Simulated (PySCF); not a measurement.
Gas-phase reaction: 4 CH3SiH3 + 2 C2H2 (acetylene) = 4 CH3SiH2 + C4H8 (1-butene)

Energies from PySCF, thermal terms from the rigid-rotor harmonic-oscillator model, ideal gas at 1 bar. S°(298 K) at PBE0/def2-TZVP differs from the NASA 1993 table for C4H8 (1-butene) (-15 J/mol/K); whether the harmonic model or the table's entry is off was not settled. † marks an energy on the PBE0/def2-TZVP geometry and frequencies; other levels use their own. MP2 and CCSD(T) freeze the core. 6-31G* has spherical d functions here. Open shells (unrestricted): CH3SiH2 (multiplicity 2); the rest are closed-shell singlets. B3LYP is the form with VWN-RPA correlation. CH3SiH2: computed as isolated molecules; such fragments, hydroxides, amides, oligomers or adducts are transient or little studied in the gas. MP2 isn't extrapolated to the basis-set limit; its ΔH°(298 K) is 174.7 kJ in def2-SVP and 215.1 kJ in def2-TZVPP. CCSD(T) isn't extrapolated to the basis-set limit. The harmonic model lacks anharmonicity and excited electronic states, which grow with temperature; levels with a mode under 35 cm⁻¹ are left out. Internal rotation in CH3SiH3, CH3SiH2, C4H8 (1-butene) is treated as a harmonic vibration of one conformer, which makes the entropy rough.

```json
[
 {"level": "B3LYP/6-31G*", "ΔE electronic, kJ": "102", "ΔH°(298 K), kJ": "141", "ΔS°(298 K), J/K": "-60", "ΔG°(1400 K), kJ": "243"},
 {"level": "BLYP/def2-TZVP†", "ΔE electronic, kJ": "182", "ΔH°(298 K), kJ": "220", "ΔS°(298 K), J/K": "-57", "ΔG°(1400 K), kJ": "317"},
 {"level": "CCSD(T)/def2-SVP†", "ΔE electronic, kJ": "136", "ΔH°(298 K), kJ": "174", "ΔS°(298 K), J/K": "-57", "ΔG°(1400 K), kJ": "271"},
 {"level": "HF/6-31G*", "ΔE electronic, kJ": "32", "ΔH°(298 K), kJ": "72", "ΔS°(298 K), J/K": "-56", "ΔG°(1400 K), kJ": "166"},
 {"level": "M06-2X/def2-TZVP†", "ΔE electronic, kJ": "139", "ΔH°(298 K), kJ": "177", "ΔS°(298 K), J/K": "-57", "ΔG°(1400 K), kJ": "274"},
 {"level": "MP2/def2-TZVPP†", "ΔE electronic, kJ": "177", "ΔH°(298 K), kJ": "215", "ΔS°(298 K), J/K": "-57", "ΔG°(1400 K), kJ": "312"},
 {"level": "PBE/def2-TZVP†", "ΔE electronic, kJ": "97", "ΔH°(298 K), kJ": "135", "ΔS°(298 K), J/K": "-57", "ΔG°(1400 K), kJ": "232"},
 {"level": "PBE0/def2-SVP†", "ΔE electronic, kJ": "47", "ΔH°(298 K), kJ": "85", "ΔS°(298 K), J/K": "-57", "ΔG°(1400 K), kJ": "182"},
 {"level": "r2SCAN/def2-TZVP†", "ΔE electronic, kJ": "86", "ΔH°(298 K), kJ": "123", "ΔS°(298 K), J/K": "-57", "ΔG°(1400 K), kJ": "220"},
 {"level": "LDA/def2-TZVP†", "ΔE electronic, kJ": "73", "ΔH°(298 K), kJ": "111", "ΔS°(298 K), J/K": "-57", "ΔG°(1400 K), kJ": "208"},
 {"level": "ωB97M-V/def2-TZVP†", "ΔE electronic, kJ": "186", "ΔH°(298 K), kJ": "223", "ΔS°(298 K), J/K": "-57", "ΔG°(1400 K), kJ": "320"}
]
```
ΔH° is lowest at HF/6-31G* and highest at ωB97M-V/def2-TZVP†. No reference value is set beside these.
